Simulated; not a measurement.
Reactions of C$_{3}$H$_{3}$NO, SMILES `C=C1OC1=N`.

Computed with an electronic-structure code on PBE0-D4/def2-TZVP structures; ΔE is electronic, products minus reactants. CCSD(T)/CBS adds triple-zeta CCSD(T) − MP2 to the extrapolated MP2 energy (def2 sets, frozen cores). This one scheme is used for every species, atoms too. DFT in def2-TZVPP. Open shells (•) are unrestricted, without spin–orbit coupling. Spin–orbit coupling would lower the free atoms: a little for C, O. One conformer a species, not always the lowest.

```tsv
reaction	CCSD(T)/def2-SVP (eV)	PBE0-D4 (eV)	CCSD(T)/CBS(def2) (eV)
`C=C1OC1=N` → `C=C1N=C1O`	0.01	0.06	0.06
`C=C1OC1=N` → `C#COC=N`	0.17	0.44	0.16
`C=C1OC1=N` → `CC(=O)C#N`	-2.30	-1.67	-2.02
`C=C1OC1=N` → 3 C• + 3 H• + N• + O•	33.71	36.41	35.62
```

Largest T1 diagnostic: 0.016, for `C=C1OC1=N`.

Wall times of runs on species here: PBE0-D4/def2-TZVP vibrational analysis (4 runs), 73 s to 2.9 min each. They ran on 2 threads of various AMD EPYC and Arm Neoverse processors, plus one NVIDIA H100 GPU for one of the runs. Shared hosts and GPUs; development build.
